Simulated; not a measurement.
Input (RI-MP2/cc-pVTZ):
A basis named .json is the Basis Set Exchange file of that set.

Input:
```yaml
crystal:
  periodic: [false, false, false]
  atoms:
    - {symbol: C, position_ang: [-0.02722303, 0.72895618, -0.47628978]}
    - {symbol: O, position_ang: [0.13852339, -0.00099985, 0.85340177]}
    - {symbol: C, position_ang: [-0.01983785, -0.72728886, -0.47919468]}
    - {symbol: H, position_ang: [0.87973300, 1.27782555, -0.68924446]}
    - {symbol: H, position_ang: [-0.96433607, 1.26587880, -0.54528572]}
    - {symbol: H, position_ang: [-0.95145835, -1.27340898, -0.55035106]}
    - {symbol: H, position_ang: [0.89263413, -1.26607727, -0.69431901]}
    - {symbol: H, position_ang: [-0.68239453, -0.00622326, 1.38489285]}
basis:
  gaussian:
    orbitals: cc-pVTZ
    fitting: {mean_field: def2-universal-jkfit, correlation: cc-pVTZ-RIFIT.json}
total_charge: 1
magnetization: {spin_polarized: false}
correlation: {method: mp2, electrons: outside_noble_gas}
```

Output:

```
Functional definition: HF
integrals: 0.08 GiB planned
317 factors; integrals over basis functions are off by at most 8.9e-1 eV
393 factors; integrals over basis functions are off by at most 6.5e-1 eV
mean field: 0.27 GiB planned
mean field evaluation 1: about -4166.5560 eV, gradient 4.2e1 eV
mean field evaluation 2: about -4168.9279 eV, gradient 2.5e1 eV
mean field evaluation 4: about -4169.8963 eV, gradient 1.2e0 eV
mean field evaluation 8: about -4169.9003 eV, gradient 1.8e-6 eV
mean field -4169.90026719 eV, -153.2410083594 hartree, gradient 1.8e-6 eV, S^2 0.000000; 0 other end points of the search recorded, 0 dependent functions left out
3 core orbitals not correlated
reference -4169.90026719 eV, -153.2410083594 hartree; 9, 9 occupied and 148, 148 virtual orbitals, 393 factors
second order -15.33804467 eV of doubles, -0.00000000 eV of singles
Total energy: -4185.23831186 eV, -153.8046711045 hartree
```

It need not be the lowest isomer of its formula.
